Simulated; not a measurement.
Input file for the program: U-CCSD(T)/6-31G on P2, a point of a bond scan (R = 2.551 Å).

Input:
```yaml
crystal:
  periodic: [false, false, false]
  atoms:
    - {symbol: P, position_ang: [-0.00000000, -0.00000000, -0.94474718]}
    - {symbol: P, position_ang: [0.00000000, 0.00000000, 1.60607021]}
basis:
  gaussian:
    orbitals: 6-31G
correlation: {method: ccsd_t, electrons: outside_noble_gas}
scf: {omitted_lower_state_checks: [cluster_reference]}
magnetization: {spin_polarized: true, initial_magnetization: 0}
```

It printed:

```
WARN dft: RAYON_NUM_THREADS=1 ignored (pool sized by the plan → 1); use --threads N
Functional definition: HF
these checks for a lower state are left out or cut short: cluster_reference
integrals: 0.00 GiB planned
280 factors; integrals over basis functions are off by at most 2.0e-4 eV
mean field: 0.06 GiB planned
mean field evaluation 1: about -18537.2683 eV, gradient 1.9e0 eV
mean field evaluation 2: about -18537.2717 eV, gradient 1.9e0 eV
mean field evaluation 4: about -18537.3191 eV, gradient 1.0e-1 eV
mean field evaluation 8: about -18537.3192 eV, gradient 3.6e-5 eV
mean field evaluation 16: about -18537.3192 eV, gradient 2.3e-6 eV
mean field evaluation 32: about -18541.2501 eV, gradient 4.1e-7 eV
mean field evaluation 64: about -18538.8464 eV, gradient 7.3e-4 eV
mean field evaluation 96: about -18538.8457 eV, gradient 1.9e-6 eV
mean field evaluation 128: about -18538.8403 eV, gradient 4.6e-1 eV
mean field evaluation 160: about -18537.3158 eV, gradient 1.0e-1 eV
mean field -18541.25013072 eV, -681.3783745932 hartree, gradient 1.0e-6 eV, S^2 2.240800; 15 other end points of the search recorded, 0 dependent functions left out
10 core orbitals not correlated
reference -18541.25013072 eV, -681.3783745932 hartree; 5, 5 occupied and 11, 11 virtual orbitals, 280 factors
second order -1.12598305 eV of doubles, -0.00000000 eV of singles
coupled cluster: 0.05 GiB planned
cycle   1  -1.38849902 eV  change   -2.6e-1 eV  update   7.6e-2
cycle   2  -1.64229335 eV  change   -2.5e-1 eV  update   5.2e-2
cycle   3  -1.76620920 eV  change   -1.2e-1 eV  update   3.4e-2
cycle   4  -1.81633705 eV  change   -5.0e-2 eV  update   2.2e-2
cycle   5  -1.86062905 eV  change   -4.4e-2 eV  update   1.6e-2
cycle   6  -1.89572197 eV  change   -3.5e-2 eV  update   1.3e-2
cycle   7  -1.95473625 eV  change   -5.9e-2 eV  update   1.0e-2
cycle   8  -1.97775250 eV  change   -2.3e-2 eV  update   6.2e-3
cycle   9  -1.99067680 eV  change   -1.3e-2 eV  update   3.7e-3
cycle  10  -1.99349743 eV  change   -2.8e-3 eV  update   1.6e-3
cycle  11  -1.99450637 eV  change   -1.0e-3 eV  update   7.7e-4
cycle  12  -1.99437287 eV  change    1.3e-4 eV  update   4.1e-4
cycle  13  -1.99480231 eV  change   -4.3e-4 eV  update   2.5e-4
cycle  14  -1.99507464 eV  change   -2.7e-4 eV  update   1.2e-4
cycle  15  -1.99504338 eV  change    3.1e-5 eV  update   6.8e-5
cycle  16  -1.99492894 eV  change    1.1e-4 eV  update   3.0e-5
cycle  17  -1.99490464 eV  change    2.4e-5 eV  update   1.3e-5
cycle  18  -1.99491520 eV  change   -1.1e-5 eV  update   8.4e-6
cycle  19  -1.99493998 eV  change   -2.5e-5 eV  update   5.6e-6
cycle  20  -1.99496215 eV  change   -2.2e-5 eV  update   3.7e-6
cycle  21  -1.99496982 eV  change   -7.7e-6 eV  update   1.9e-6
cycle  22  -1.99497642 eV  change   -6.6e-6 eV  update   1.3e-6
coupled cluster: 0.05 GiB planned
perturbative correction -0.09852974 eV, -0.0036209013 hartree
WARN: the results are in doubt because among natural orbitals full CI differs from the method by -0.158 eV
Total energy: -18543.34363688 eV, -681.4553095258 hartree
In doubt: among natural orbitals full CI differs from the method by -0.158 eV
Checks for a lower state left out: cluster_reference
```

The run converged. Its determinant has ⟨S²⟩ = 2.24, a mixture of spin states.

Warnings raised: large difference.

Cost: roughly 1.8 core-seconds.
